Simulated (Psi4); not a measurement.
# AlNH3 (SMILES [NH2][AlH]) at UHF/CBS (density fitting, extrapolation scf/aug-cc-pv[dt]z)

Aim: the energy change on altering one bond length of AlNH3 at UHF/CBS (density fitting, extrapolation scf/aug-cc-pv[dt]z), from 2 runs. 

The calculation is run with Psi4 1.11.

5 further runs of the same task are left out: 2 that didn't finish, 3 set aside as unsound or not needed.

## 1. The structure to begin with

AlNH3: 5 atoms, total charge 0, spin state doublet. SMILES: `[NH2][AlH]`. The shape is that of a PBE0-D4/def2-TZVP optimisation. This is one conformer, not always the lowest.

Bond lengths: N1–Al2 1.774 Å, N1–H3 1.007 Å, N1–H4 1.009 Å, Al2–H5 1.604 Å. Angles: N1–Al2–H5 115.7°, Al2–N1–H3 125.4°, Al2–N1–H4 124.3°, H3–N1–H4 110.2°.

## 2. The energy at UHF/CBS (density fitting, extrapolation scf/aug-cc-pv[dt]z)

alh3n.inp reads:

```
memory 1600 mb

molecule geom {
  0 2
  N     -0.116600    -0.660800     0.175100
  Al     0.836600     0.833900     0.120800
  H      0.148500    -1.505300     0.655500
  H     -1.010300    -0.782800    -0.277400
  H      0.191800     2.041400    -0.715400
  no_reorient
  no_com
}

set reference uhf
set scf_type df

energy_value, wavefunction = energy("scf/aug-cc-pv[dt]z", return_wfn=True)
```

Started as:

```sh
psi4 -n 1 alh3n.inp alh3n.out
```

alh3n.out, shortened:

```text
[...]
  Running in c1 symmetry.
[...]
  Nuclear repulsion =   46.235092034097001
[...]
  Multiplicity = 2
[...]
  Nalpha       = 12
  Nbeta        = 11
[...]
    Number of basis functions: 165
[...]
   @DF-UHF iter   1:  -297.99829141138036   -7.21537e-01   3.42608e-03 ADIIS/DIIS
[...]
   @DF-UHF iter   9:  -298.11731381475698   -4.35410e-08   5.91451e-07 DIIS
[...]
   @S^2 Observed:                7.550032275E-01
[...]
    Orbital Energies [Eh]
    ---------------------
    Alpha Occupied:
       1A    -58.481237     2A    -15.536216     3A     -4.896324
       4A     -3.211565     5A     -3.208001     6A     -3.206038
       7A     -1.111183     8A     -0.641370     9A     -0.602818
      10A     -0.474530    11A     -0.397334    12A     -0.299768
    Alpha Virtual:
      13A      0.026552    14A      0.031006    15A      0.035003
      16A      0.045393    17A      0.074067    18A      0.078325
      19A      0.078479    20A      0.111773    21A      0.122133
      22A      0.148881    23A      0.149842    24A      0.186256
      25A      0.190249    26A      0.208706    27A      0.210790
[...]
  @DF-UHF Final Energy:  -298.11731381475698
   => Energetics <=
    Nuclear Repulsion Energy =             46.2350920340970006
    One-Electron Energy =                -504.9605121949574027
    Two-Electron Energy =                 160.6081063461033978
    Total Energy =                       -298.1173138147569830
  UHF NO Occupations:
  HONO-2 :   10  A 1.9994877
  HONO-1 :   11  A 1.9981227
[...]
 Multipole Moments:
 ------------------------------------------------------------------------------------
     Multipole            Electronic (a.u.)      Nuclear  (a.u.)        Total (a.u.)
 ------------------------------------------------------------------------------------
 L = 1.  Multiply by 2.5417464519 to convert [e a0] to [Debye]
 Dipole X            :        -17.8069959           17.7437724           -0.0632235
 Dipole Y            :        -11.6464719           11.2786414           -0.3678304
 Dipole Z            :         -4.5372992            4.6464586            0.1091594
 Magnitude           :                                                    0.3888602
[...]
```

It took 7.2 s on 1 thread of Intel Xeon Platinum 8259CL at 2.50GHz (Skylake/Cascade Lake), shared host; peak memory 0.37 GiB.

## 3. The distorted shape

calc.py reads:

```python
import psi4

psi4.set_memory('1600 MB')
psi4.set_num_threads(1)
psi4.set_output_file('output.dat', False)

molecule = psi4.geometry("""
0 2
N     -0.090094    -0.745239     0.223134
Al     0.863106     0.749461     0.168834
H      0.148500    -1.505300     0.655500
H     -0.983794    -0.867239    -0.229366
H      0.218306     1.956961    -0.667366
no_reorient
no_com
""")

psi4.set_options({
    'reference': 'uhf',
    'scf_type': 'df',
})

energy_value, wavefunction = psi4.energy("scf/aug-cc-pv[dt]z", molecule=molecule, return_wfn=True)
print('E =', round(energy_value, 9))
```

Started as:

```sh
python calc.py
```

output.dat, shortened:

```text
[...]
  Running in c1 symmetry.
[...]
  Nuclear repulsion =   46.756792027833491
[...]
  Multiplicity = 2
[...]
  Nalpha       = 12
  Nbeta        = 11
[...]
    Number of basis functions: 165
[...]
   @DF-UHF iter   1:  -297.98391548914117   -6.67216e-01   3.53032e-03 DIIS/ADIIS
[...]
   @DF-UHF iter   9:  -298.10755181967619   -3.43301e-08   5.15244e-07 DIIS
[...]
   @S^2 Observed:                7.549080698E-01
[...]
    Orbital Energies [Eh]
    ---------------------
    Alpha Occupied:
       1A    -58.481183     2A    -15.524929     3A     -4.896342
       4A     -3.211580     5A     -3.208033     6A     -3.206076
       7A     -1.133433     8A     -0.664459     9A     -0.606843
      10A     -0.475607    11A     -0.399143    12A     -0.300119
    Alpha Virtual:
      13A      0.026319    14A      0.031050    15A      0.034972
      16A      0.045480    17A      0.074345    18A      0.078200
      19A      0.078528    20A      0.111716    21A      0.122219
      22A      0.148789    23A      0.149703    24A      0.184321
      25A      0.191180    26A      0.209288    27A      0.210605
[...]
  @DF-UHF Final Energy:  -298.10755181967619
   => Energetics <=
    Nuclear Repulsion Energy =             46.7567920278334910
    One-Electron Energy =                -505.9020853244962836
    Two-Electron Energy =                 161.0377414769865823
    Total Energy =                       -298.1075518196761891
  UHF NO Occupations:
  HONO-2 :   10  A 1.9995027
  HONO-1 :   11  A 1.9981564
[...]
 Multipole Moments:
 ------------------------------------------------------------------------------------
     Multipole            Electronic (a.u.)      Nuclear  (a.u.)        Total (a.u.)
 ------------------------------------------------------------------------------------
 L = 1.  Multiply by 2.5417464519 to convert [e a0] to [Debye]
 Dipole X            :        -18.9138703           18.8457322           -0.0681381
 Dipole Y            :         -8.1170750            7.7681766           -0.3488985
 Dipole Z            :         -6.5444562            6.6434229            0.0989667
 Magnitude           :                                                    0.3690086
[...]
```

Standard output:

```text
E = -298.144522024
```

It took 7.5 s on 1 thread of Intel Xeon Platinum 8259CL at 2.50GHz (Skylake/Cascade Lake), shared host; peak memory 0.37 GiB.

## 4. Results

Level: UHF/CBS (density fitting, extrapolation scf/aug-cc-pv[dt]z).

| quantity | value |
| --- | --- |
| first shape: total energy | -298.15277 Eh |
| first shape: ⟨S²⟩ of the reference determinant | 0.755 |
| distorted shape: total energy | -298.14452 Eh |
| distorted shape: ⟨S²⟩ of the reference determinant | 0.755 |
| energy change with the N1–H3 bond shortened from 1.007 to 0.906 Å | 0.225 eV |

**Reading.** With the N1–H3 bond shortened from 1.007 to 0.906 Å the energy rises by 0.22 eV (21.7 kJ/mol). The first shape isn't relaxed at this level, so the change isn't measured from a minimum.
